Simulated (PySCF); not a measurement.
Compound: C₅H₇Cl.
Structure used (PBE0-D3(BJ)/def2-SVP), in Å, numbered top down from 1:
```
atom  x, y, z in Å
C1     1.282   -0.167   -0.959
C2     0.430   -0.116    0.288
Cl3    1.516   -0.202    1.737
C4    -0.740   -1.062    0.375
C5    -1.646   -0.074    0.387
C6    -0.622    1.034    0.379
H7     2.004    0.663   -0.968
H8     1.842   -1.112   -1.008
H9     0.641   -0.092   -1.851
H10   -0.785   -2.153    0.398
H11   -2.739   -0.059    0.393
H12   -0.634    1.725   -0.481
H13   -0.548    1.616    1.310
```

Computed, not measured: PySCF 2.14.0, PBE0-D3(BJ)/def2-SVP geometry optimisation, gas phase.

Take the most abundant isotopes and a rigid rotor. 

(1) Give the principal moments of inertia and the rotational constants in MHz.

(2) Classify the top.

(3) Is it planar, by Δ = Ic − Ia − Ib?

(4) List the rotational levels J(Ka,Kc) to J = 3 (MHz).

(5) Predict some low-J microwave lines.

## Answers

(1) Ia = 112.67, Ib = 204.40, Ic = 239.84 u·Å²; 505379 MHz·u·Å²/I gives A = 4485, B = 2472, C = 2107 MHz.

(2) An asymmetric top: κ = (2 × 2472 − 4485 − 2107)/(4485 − 2107) = -0.69.

(3) Not planar: Δ = Ic − Ia − Ib = -77.24 u·Å². For a rigid frame Δ = −2 Σ m c², so Σ m c² = 38.62 u·Å² lies off the ab plane: 12.05 from hydrogen and 26.57 from heavier atoms. The atom farthest from that plane is 2.12 Å away.

(4) Above 0(0,0):
J = 1: 1(0,1) 4580, 1(1,1) 6593, 1(1,0) 6958
J = 2: 2(0,2) 13693, 2(1,2) 15386, 2(1,1) 16482, 2(2,1) 22521, 2(2,0) 22566
J = 3: 3(0,3) 27255, 3(1,3) 28550, 3(1,2) 30739, 3(2,2) 36260, 3(2,1) 36482, 3(3,1) 47264, 3(3,0) 47268

(5) The dipole components are |μa| = 1.85 D, |μb| = 0.92 D, |μc| = 0.08 D. The squared components, which scale the intensities, stand as 1.00 : 0.25 : 0.00 (a : b : c). Some lines, for components of 0.1 D or more:

```csv
type,branch,"J(Ka,Kc)",MHz,lower level (cm⁻¹)
b,Q,"1(1,0) ← 1(0,1)",2378,0.153
b,Q,"2(1,1) ← 2(0,2)",2789,0.457
b,Q,"3(1,2) ← 3(0,3)",3483,0.909
a,R,"1(0,1) ← 0(0,0)",4580,0.000
b,Q,"3(2,1) ← 3(1,2)",5743,1.025
b,R,"1(1,1) ← 0(0,0)",6593,0.000
b,Q,"2(2,1) ← 2(1,2)",7135,0.513
b,R,"3(1,2) ← 2(2,1)",8218,0.751
a,R,"2(1,2) ← 1(1,1)",8794,0.220
a,R,"2(1,1) ← 1(1,0)",9524,0.232
b,R,"2(1,2) ← 1(0,1)",10807,0.153
b,Q,"3(3,1) ← 3(2,2)",11005,1.209
b,R,"3(0,3) ← 2(1,2)",11869,0.513
a,R,"3(1,3) ← 2(1,2)",13164,0.513
a,R,"3(0,3) ← 2(0,2)",13562,0.457
a,R,"3(2,1) ← 2(2,0)",13916,0.753
a,R,"3(1,2) ← 2(1,1)",14256,0.550
b,R,"2(2,0) ← 1(1,1)",15974,0.220
b,R,"3(2,2) ← 2(1,1)",19778,0.550
b,R,"3(2,1) ← 2(1,2)",21096,0.513
b,R,"3(3,1) ← 2(2,0)",24698,0.753
b,R,"3(3,0) ← 2(2,1)",24747,0.751
```

Whether it is a minimum is left open (no frequencies). These are rigid-rotor constants of the computed structure; measured ground-state constants (B0) also hold zero-point vibration. A rigid rotor knows nothing of internal rotation, which can split or shift real lines. Quadrupole hyperfine structure (35Cl) is left out.

Time: 48 s wall. Hardware: an Arm Neoverse V1 with one thread, no GPU (shared host). These figures are those of the optimisation.
